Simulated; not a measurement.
For hcp Pb (model structure), PBE-D3(BJ) (plane waves, PAW) gives:

- equilibrium lattice constant a = 3.478 Å
- c axis length = 5.796 Å

In the relaxed PBE-D3(BJ) cell an interatomic distance lies near a switch of the dispersion term, which can move the cell.

### Question
What does r²SCAN (PAW) give for the same quantities?

### Answer

- lattice constant a: 3.496 Å (increases by 0.5 %)
- lattice parameter c: 5.865 Å (grows by 1.2 %)

Changes are worked out from the printed values.

Unless a cell is named, each level is at its own relaxed cell (PBE-D3(BJ) 30.36, r²SCAN 31.04 Å³/atom).

Levels without +SOC leave out spin–orbit coupling, which shifts energies and cells of such heavy elements.

The program's density-functional and Hartree–Fock values are scalar-relativistic unless marked +SOC, with PAW data made under PBE.

A model structure was made by putting elements into a prototype or built by hand; it is no filed structure, need not be a known phase, and can be a saddle point held by its symmetry.
